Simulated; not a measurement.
Consider the ligand exchange at a P–N bond: `OP/N=C/CCl` + H₂S → `OPS` + `N=CCCl`.

Program: an electronic-structure code. Geometries: PBE0-D4/def2-TZVP. ΔE: electronic, gas phase. CBS: MP2 limit from def2 TZ/QZ plus the TZ coupled-cluster correction, frozen cores. This one scheme is used for every species. DFT in def2-TZVPP. Each species was taken in one conformer, which may not be the lowest.

```json
{"level": "PBE-D4", "ΔE (kcal/mol)": "-7.3", "difference from CCSD(T)/CBS": "-1.8"}
{"level": "revPBE-D4", "ΔE (kcal/mol)": "-7.1", "difference from CCSD(T)/CBS": "-1.6"}
{"level": "B97M-V", "ΔE (kcal/mol)": "-5.8", "difference from CCSD(T)/CBS": "-0.3"}
{"level": "r2SCAN0-D4", "ΔE (kcal/mol)": "-5.9", "difference from CCSD(T)/CBS": "-0.4"}
{"level": "ωB97M-V", "ΔE (kcal/mol)": "-4.9", "difference from CCSD(T)/CBS": "0.6"}
{"level": "CAM-B3LYP", "ΔE (kcal/mol)": "-4.0", "difference from CCSD(T)/CBS": "1.5"}
{"level": "RPA@PBE/def2-TZVPP", "ΔE (kcal/mol)": "-3.7", "difference from CCSD(T)/CBS": "1.8"}
{"level": "CCSD/def2-SVP", "ΔE (kcal/mol)": "-2.9", "difference from CCSD(T)/CBS": "2.6"}
{"level": "MP2/def2-TZVPP", "ΔE (kcal/mol)": "-4.3", "difference from CCSD(T)/CBS": "1.2"}
{"level": "HF/def2-QZVPP", "ΔE (kcal/mol)": "-2.0", "difference from CCSD(T)/CBS": "3.5"}
{"level": "CCSD(T)/CBS", "ΔE (kcal/mol)": "-5.5", "difference from CCSD(T)/CBS": "0"}
```

(1) What do rigid-rotor, harmonic-oscillator terms from PBE0-D4/def2-TZVP frequencies (298.15 K, 1 bar) make of the CCSD(T)/CBS value? (An estimate is asked.)

Largest T1 diagnostic among the species: 0.014.

## Answers

(1) The program gave: ΔZPE = +3.1 kcal/mol, ΔH = -3.3 kcal/mol, ΔS = 4 J/(mol·K), ΔG = -3.5 kcal/mol. Modes under 50 cm⁻¹ make the entropy rough.

Leaving LDA and LC-ωPBE aside and taking each functional with its dispersion term where it has one, the values, not all of them listed here, spread over 3.6 kcal/mol, from PBE-D4 to CAM-B3LYP-D4. LDA lies +1.1 kcal/mol from PBE without D4. In def2-TZVPP, CCSD(T) changes the Hartree–Fock value by −2.1 kcal/mol (the triples alone add −0.4 kcal/mol) and MP2 changes it by −2.4 kcal/mol. From PBE to PBE0 (25 % exact exchange), in def2-TZVPP and without D4, ΔE moves by +0.7 kcal/mol.

CCSD(T)/CBS has its own doubt, a few kJ/mol and more with outer-core shells, so smaller differences from it don't rank the levels.

Wall times of runs on species here (3 to 11 atoms): CCSD(T)/def2-SVP single point (4 runs), 0.15 to 7.5 s each; PBE0-D4/def2-TZVPP single point (4 runs), 0.25 to 3.2 s each; B3LYP-D4/def2-TZVPP single point (4 runs), 0.25 to 5 s each; B97M-V/def2-TZVPP single point (4 runs), 0.55 to 9.5 s each; MP2/def2-QZVPP single point (3 runs), 8.5 to 24 s each; PBE0-D4/def2-TZVP vibrational analysis (4 runs), 2.9 s to 2.8 min each. They ran on 2 to 4 threads of Arm Neoverse V1 or Arm Neoverse V2 (where recorded). Some hosts were shared, and the program was a development build.
